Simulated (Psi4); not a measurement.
**UMN15/cc-pVQZ (density fitting, sweep point 6) run of [C2H4]+ (SMILES [CH2][CH2+])**

Aim: the vertical doublet–quartet gap of [C2H4]+ at UMN15/cc-pVQZ (density fitting, sweep point 6), from 2 runs. 

Program for the calculation: Psi4 1.11.

### Step 1. The structure to begin with

The species is [C2H4]+ (6 atoms), typed as a doublet with charge +1. SMILES: `[CH2][CH2+]`. Geometry: relaxed at GFN2-xTB.

Bond lengths: C1–C2 1.307 Å, C1–H3 1.097 Å, C1–H4 1.098 Å, C2–H5 1.097 Å, C2–H6 1.097 Å. Angles: C1–C2–H5 125.0°, C1–C2–H6 125.1°, C2–C1–H3 125.1°, C2–C1–H4 125.0°, H5–C2–H6 109.9°, H3–C1–H4 109.9°.

### Step 2. The energy at UMN15/cc-pVQZ (density fitting, sweep point 6)

job.dat

```
memory 1.6 GB

molecule {
  1 2
  C     -0.161720    -0.630520    -0.058830
  C      0.161070     0.630500     0.058990
  H     -1.053630    -1.096470     0.377870
  H      0.421130    -1.380370    -0.609050
  H      0.716390     1.210870    -0.688350
  H     -0.083230     1.265990     0.919370
  symmetry c1
}

set {
  basis cc-pVQZ
  reference uks
  puream true
  scf_type df
  dft_radial_points 99
  dft_spherical_points 590
  maxiter 150
}

energy("mn15")
print_variables()
```

Started as:

```
$ psi4 job.dat job.out -n 1
```

job.out:

```text
Psi4 1.11 release

   => Loading Basis Set <=

    Name: CC-PVQZ
    Role: ORBITAL
    Keyword: BASIS

         ---------------------------------------------------------
                                   SCF
                              UKS Reference
                        1 Threads,   1525 MiB Core
         ---------------------------------------------------------

  ==> Geometry <==

    Molecular point group: c1
    Full point group: C1

    Geometry (in Angstrom), charge = 1, multiplicity = 2:

[... 146 lines left out ...]
                           Total Energy        Delta E     RMS |[F,P]|
[... 5 lines left out ...]
   @DF-UKS iter   4:   -78.12687584444033   -1.07589e-03   4.79043e-05 DIIS
[... 4 lines left out ...]
  Energy and wave function converged.
[... 12 lines left out ...]
   @S   Observed:                5.000000000E-01
[... 46 lines left out ...]
    Two-Electron Energy =                  60.5694433582616227
[... 27 lines left out ...]
 Dipole X            :         -0.0011361            0.0015732            0.0004371
[... 26 lines left out ...]
  "SCF TOTAL ENERGY"            =>     -78.127280854243
[... 5 lines left out ...]
  Array Variable Map:
  ----------------------------------------------------------------------------
  "CURRENT DIPOLE"              =>       0.000437085391 ... -0.000141930718 1 by 3
  "SCF DIPOLE"                  =>       0.000437085391 ... -0.000141930718 1 by 3
  "SCF TOTAL ENERGIES"          =>     -77.884403155789 ... -78.127280854243 1 by 9

    Psi4 run time: 0:01:29.42
```

It took 90 s on 1 thread of AMD EPYC 9R45 (Zen 5), shared host; peak memory 1.3 GiB.

### Step 3. The quartet

input.in

```
memory 1.6 GB

molecule mol {
  1 4
  C     -0.161720    -0.630520    -0.058830
  C      0.161070     0.630500     0.058990
  H     -1.053630    -1.096470     0.377870
  H      0.421130    -1.380370    -0.609050
  H      0.716390     1.210870    -0.688350
  H     -0.083230     1.265990     0.919370
  symmetry c1
}

set globals {
  basis cc-pVQZ
  reference uks
  puream true
  scf_type df
  dft_radial_points 99
  dft_spherical_points 590
  maxiter 150
}

e, wfn = energy('mn15', return_wfn=True)
print_variables()
```

Started as:

```
$ psi4 -i input.in -o input.out -n 1
```

input.out:

```text
Psi4 1.11 release

   => Loading Basis Set <=

    Name: CC-PVQZ
    Role: ORBITAL
    Keyword: BASIS

         ---------------------------------------------------------
                                   SCF
                              UKS Reference
                        1 Threads,   1525 MiB Core
         ---------------------------------------------------------

  ==> Geometry <==

    Molecular point group: c1
    Full point group: C1

    Geometry (in Angstrom), charge = 1, multiplicity = 4:

[... 146 lines left out ...]
                           Total Energy        Delta E     RMS |[F,P]|
[... 4 lines left out ...]
   @DF-UKS iter   3:   -77.88426185172639   -4.54091e-02   1.05017e-04 ADIIS/DIIS
[... 3 lines left out ...]
  Energy and wave function converged.
[... 11 lines left out ...]
   @S   Expected:                1.500000000E+00
[... 43 lines left out ...]
    Nuclear Repulsion Energy =             33.4350962702711314
[... 3 lines left out ...]
    Empirical Dispersion Energy =           0.0000000000000000
[... 26 lines left out ...]
 Dipole Y            :          0.0000927            0.0000482            0.0001409
[... 25 lines left out ...]
  "SCF TOTAL ENERGY"            =>     -77.884550852098
[... 5 lines left out ...]
  Array Variable Map:
  ----------------------------------------------------------------------------
  "CURRENT DIPOLE"              =>       0.000985992465 ... -0.000146873644 1 by 3
  "SCF DIPOLE"                  =>       0.000985992465 ... -0.000146873644 1 by 3
  "SCF TOTAL ENERGIES"          =>     -77.884403155789 ... -77.884550852098 1 by 7

    Psi4 run time: 0:01:06.72
```

It took 68 s on 1 thread of AMD EPYC 9R45 (Zen 5), shared host; peak memory 1.3 GiB.

### Step 4. Results

At UMN15/cc-pVQZ (density fitting, sweep point 6):

| quantity | value |
| --- | --- |
| doublet: total energy | -78.12728 Eh |
| doublet: HOMO energy (highest over α and β) | -17.06 eV |
| doublet: LUMO energy (lowest over α and β) | -11.81 eV |
| doublet: ⟨S²⟩ | 0.753 |
| quartet: total energy | -77.88455 Eh |
| quartet: HOMO energy (highest over α and β) | -12.39 eV |
| quartet: ⟨S²⟩ | 3.753 |
| vertical energy of the quartet above the doublet | 6.605 eV |

In words: At this shape the quartet lies 6.61 eV (637 kJ/mol) above the doublet.
